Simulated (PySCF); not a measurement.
# C4H5NS: excited-state relaxation

What do calculations give for the excited-state relaxation of C4H5NS (`Nc1ccsc1`)?

Programs: PySCF 2.14.0, with routines of our own; each step states its level. All values are computed. Atoms count from 0.

## Step 1: The starting structure

11 atoms, charge 0, multiplicity 1; geometry from: GFN2-xTB.

## Step 2: Optimising the geometry at LC-wPBE/6-31G*

The job: settings as JSON, then the geometry in Å.

```
{"job": {"xc": "LC-wPBE", "basis": "6-31G*", "grid": 1, "kind": "geom"}, "charge": 0, "multiplicity": 1}
N     -1.764173    -0.488840     0.138324
C     -0.470912     0.006116     0.063373
C      0.667938    -0.829502    -0.119852
C      1.833874    -0.142085    -0.077370
S      1.589765     1.537095     0.189314
C     -0.118950     1.312909     0.233424
H     -2.486856     0.199203    -0.007736
H     -1.917119    -1.337769    -0.384438
H      0.599892    -1.892192    -0.271464
H      2.831436    -0.518120    -0.186172
H     -0.759471     2.155855     0.396635
```

On the command line:

```
$ OMP_NUM_THREADS=1 python excited_run.py task.json out
```

The driver reads the jobs from task.json and runs them one after another.

The log of the run:

```text
step   0  E = -608.06564604  max force = 0.009936
step   1  E = -608.06115883  max force = 0.014572
step   2  E = -608.06506918  max force = 0.006760
step   3  E = -608.06600598  max force = 0.004626
step   4  E = -608.06609884  max force = 0.003694
step   5  E = -608.06629001  max force = 0.000700
step   6  E = -608.06630048  max force = 0.000813
step   7  E = -608.06630350  max force = 0.000777
step   8  E = -608.06630824  max force = 0.000170
optimisation converged
```

Wall time 48 s (1 thread of Intel Xeon 6975P-C, shared host); peak memory 0.51 GiB.

Step by step: (the energy doesn't fall at every step)

| step | energy from step 0 (eV) | largest force component (eV/Å) |
| --- | --- | --- |
| 0 | 0.0000 | 0.5109 |
| 1 | 0.1221 | 0.7493 |
| 2 | 0.0157 | 0.3476 |
| 3 | -0.0098 | 0.2379 |
| 4 | -0.0123 | 0.1900 |
| 5 | -0.0175 | 0.0360 |
| 6 | -0.0178 | 0.0418 |
| 7 | -0.0179 | 0.0400 |
| 8 | -0.0180 | 0.0087 |

Close pairs (by a distance rule), those that changed most:

| bond | before (Å) | after (Å) | change (Å) |
| --- | --- | --- | --- |
| C5–H10 | 1.071 | 1.082 | +0.011 |
| C3–H9 | 1.072 | 1.082 | +0.010 |
| C3–S4 | 1.718 | 1.708 | -0.010 |
| N0–C1 | 1.387 | 1.396 | +0.009 |
| C1–C2 | 1.424 | 1.434 | +0.009 |
| C2–H8 | 1.076 | 1.085 | +0.009 |
| S4–C5 | 1.724 | 1.717 | -0.007 |
| C2–C3 | 1.354 | 1.356 | +0.002 |

The final coordinates are the input of the step that follows.

| at the end point | value |
| --- | --- |
| point group (found at 0.08 Å tolerance) | C1 |
| rotational constants (GHz, main isotopes) | 7.188, 2.533, 1.877 |
| dipole moment (D) | 1.97 |

## Step 3: Excited-state relaxation: TDDFT LC-wPBE/6-31G*

The job: settings as JSON, then the geometry in Å.

```
{"job": {"kind": "xopt", "state": "S1", "method": "TDDFT", "freq": false, "xc": "LC-wPBE", "basis": "6-31G*", "grid": 1}, "charge": 0, "multiplicity": 1}
N     -1.725526    -0.324445    -0.608147
C     -0.483123    -0.032699    -0.041689
C      0.693087    -0.795095    -0.343279
C      1.778477    -0.374276     0.352523
S      1.409143     0.930889     1.389734
C     -0.230583     0.937950     0.881859
H     -2.405770     0.415727    -0.510934
H     -1.673614    -0.641447    -1.565838
H      0.706341    -1.623565    -1.043185
H      2.781661    -0.777493     0.312105
H     -0.930278     1.651512     1.296274
```

With the program's defaults for keys left out, this is: TDDFT LC-wPBE/6-31G* excited-state geometry optimisation, gas phase.

The log of the run:

```text
final grid: 44520 points
cycle   1  E = -608.0322262606  dE =  1.460e+00  |g| = 3.185e-01  |ddm| = 3.471e+00
cycle   2  E = -608.0606553961  dE = -2.843e-02  |g| = 1.559e-01  |ddm| = 5.313e-01
cycle   3  E = -608.0654647015  dE = -4.809e-03  |g| = 5.623e-02  |ddm| = 1.597e-01
cycle   4  E = -608.0662550966  dE = -7.904e-04  |g| = 1.187e-02  |ddm| = 7.433e-02
cycle   5  E = -608.0663005201  dE = -4.542e-05  |g| = 4.348e-03  |ddm| = 2.403e-02
cycle   6  E = -608.0663069345  dE = -6.414e-06  |g| = 1.360e-03  |ddm| = 7.008e-03
cycle   7  E = -608.0663079861  dE = -1.052e-06  |g| = 4.723e-04  |ddm| = 3.364e-03
cycle   8  E = -608.0663081868  dE = -2.007e-07  |g| = 2.255e-04  |ddm| = 1.343e-03
cycle   9  E = -608.0663082336  dE = -4.683e-08  |g| = 7.014e-05  |ddm| = 7.343e-04
cycle  10  E = -608.0663082388  dE = -5.147e-09  |g| = 2.838e-05  |ddm| = 2.286e-04
cycle  11  E = -608.0663082396  dE = -7.726e-10  |g| = 5.926e-06  |ddm| = 1.113e-04
converged SCF energy = -608.0663082396

vertical S1 at the ground-state geometry: 5.5840 eV
step    E(state)/Eh    max force   excitation/eV  root
  0    -607.85927426   0.085635     5.5920      1
  1    -607.87629537   0.022085     4.6835      1
  2    -607.87798343   0.007571     4.6400      1
  3    -607.87855078   0.008819     4.6362      1
  4    -607.87951999   0.005052     4.5460      1
  5    -607.88092405   0.010985     4.0968      1
  6    -607.88191831   0.008428     4.0084      1
  7    -607.88322291   0.017043     3.5567      1
  8    -607.88506894   0.024861     3.6295      1
  9    -607.88829417   0.032887     2.7368      1
 10    -607.89641983   0.021808     2.7040      1
 11    -607.90555371   0.016468     1.8972      1
 12    -607.90966137   0.008575     1.3281      1
 13    -607.91052740   0.014984     0.7896      1
optimisation not converged (near crossing with ground state)
```

Wall time 2.2 min (1 thread of Intel Xeon 6975P-C, shared host); peak memory 0.57 GiB.

Diagnosis: The excited state lay within 0.8 eV of the ground state, the driver's bar for a possible crossing, so it stopped. Cure: use a multireference or spin-flip method there. Numbers from the part that failed are no properties of the molecule.

## Step 4: Excited-state relaxation: UKS LC-wPBE/6-31G*

Settings changed since step 3:

```diff
@@ -1,2 +1,2 @@
-{"job": {"kind": "xopt", "state": "S1", "method": "TDDFT", "freq": false, "xc": "LC-wPBE", "basis": "6-31G*", "grid": 1}, "charge": 0, "multiplicity": 1}
+{"job": {"kind": "xopt", "state": "T1", "method": "UKS", "freq": false, "xc": "LC-wPBE", "basis": "6-31G*", "grid": 1}, "charge": 0, "multiplicity": 1}
 N     -1.725526    -0.324445    -0.608147
```

Method: UKS LC-wPBE/6-31G* excited-state geometry optimisation, gas phase.

The log of the run:

```text
final grid: 44520 points
cycle   1  E = -608.0322262606  dE =  1.460e+00  |g| = 3.185e-01  |ddm| = 3.471e+00
cycle   2  E = -608.0606553961  dE = -2.843e-02  |g| = 1.559e-01  |ddm| = 5.313e-01
cycle   3  E = -608.0654647015  dE = -4.809e-03  |g| = 5.623e-02  |ddm| = 1.597e-01
cycle   4  E = -608.0662550966  dE = -7.904e-04  |g| = 1.187e-02  |ddm| = 7.433e-02
cycle   5  E = -608.0663005201  dE = -4.542e-05  |g| = 4.348e-03  |ddm| = 2.403e-02
cycle   6  E = -608.0663069345  dE = -6.414e-06  |g| = 1.360e-03  |ddm| = 7.008e-03
cycle   7  E = -608.0663079861  dE = -1.052e-06  |g| = 4.723e-04  |ddm| = 3.364e-03
cycle   8  E = -608.0663081868  dE = -2.007e-07  |g| = 2.255e-04  |ddm| = 1.343e-03
cycle   9  E = -608.0663082336  dE = -4.683e-08  |g| = 7.014e-05  |ddm| = 7.343e-04
cycle  10  E = -608.0663082388  dE = -5.147e-09  |g| = 2.838e-05  |ddm| = 2.286e-04
cycle  11  E = -608.0663082396  dE = -7.726e-10  |g| = 5.926e-06  |ddm| = 1.113e-04
converged SCF energy = -608.0663082396

vertical T1 at the ground-state geometry: 3.5777 eV
step    E(state)/Eh    max force   <S^2>
  0    -607.93076392   0.148836    2.0461
  1    -607.95857286   0.025806    2.0378
  2    -607.96027313   0.016255    2.0423
  3    -607.96079585   0.011751    2.0433
  4    -607.96163328   0.003638    2.0405
  5    -607.96174960   0.001864    2.0411
  6    -607.96195937   0.004700    2.0421
  7    -607.96219826   0.008348    2.0462
  8    -607.96255734   0.005675    2.0465
  9    -607.96286014   0.008323    2.0525
 10    -607.96317810   0.010083    2.0476
 11    -607.96352989   0.002025    2.0485
 12    -607.96362343   0.001373    2.0496
 13    -607.96364909   0.001046    2.0494
 14    -607.96366157   0.000608    2.0485
 15    -607.96366247   0.000928    2.0477
 16    -607.96366735   0.000590    2.0475
 17    -607.96367123   0.000177    2.0474
optimisation converged
vertical emission 1.5927 eV, adiabatic 2.7929 eV, Stokes shift 1.9850 eV, reorganisation 0.7848 (excited) and 1.2002 eV (ground)
```

It took 2.5 min on 1 thread of Intel Xeon 6975P-C, shared host; peak memory 0.52 GiB.

Key values:

| quantity | value |
| --- | --- |
| vertical gap at the ground-state geometry, T1 | 3.58 eV |
| adiabatic energy, T1 | 2.79 eV |
| vertical gap at the relaxed geometry, T1 | 1.59 eV |
| difference of the two gaps, T1 | 1.99 eV |
| geometry moved (RMSD), T1 | 0.282 Å |

Bonds of the start that changed most:

| bond | start (Å) | end (Å) |
| --- | --- | --- |
| C5–C1 | 1.363 | 1.498 |
| C3–S4 | 1.708 | 1.780 |
| C1–C2 | 1.434 | 1.364 |
| C2–C3 | 1.356 | 1.413 |
| N0–C1 | 1.396 | 1.372 |
| S4–C5 | 1.717 | 1.740 |

Mulliken spin populations:

| atom | value (e) |
| --- | --- |
| N0 | 0.11 |
| C1 | 0.35 |
| C2 | -0.27 |
| C3 | 0.84 |
| S4 | 0.09 |
| C5 | 0.93 |
| H6 | 0.00 |
| H7 | 0.00 |
| H8 | 0.01 |
| H9 | -0.04 |
| H10 | -0.02 |

## Step 5: Outcome

| quantity | value |
| --- | --- |
| point group | C1 |
| rotational constants (main isotopes) | 7.19, 2.53, 1.88 GHz |
| vertical gap at the ground-state geometry, T1 (step 4, UKS LC-wPBE/6-31G*) | 3.58 eV |
| adiabatic energy, T1 (step 4, UKS LC-wPBE/6-31G*) | 2.79 eV |
| vertical gap at the relaxed geometry, T1 (step 4, UKS LC-wPBE/6-31G*) | 1.59 eV |
| difference of the two gaps, T1 (step 4, UKS LC-wPBE/6-31G*) | 1.99 eV |
| runs | 1 failed, 0 ended on unsound input |

Over 8 steps the energy fell by 0.018 eV; of the close pairs, C5–H10 changed most, 1.071 to 1.082 Å. Where no frequencies were run, the relaxed excited state may be a saddle. In step 4 (excited-state relaxation), among the bonds C5–C1 changes most, from 1.363 to 1.498 Å.
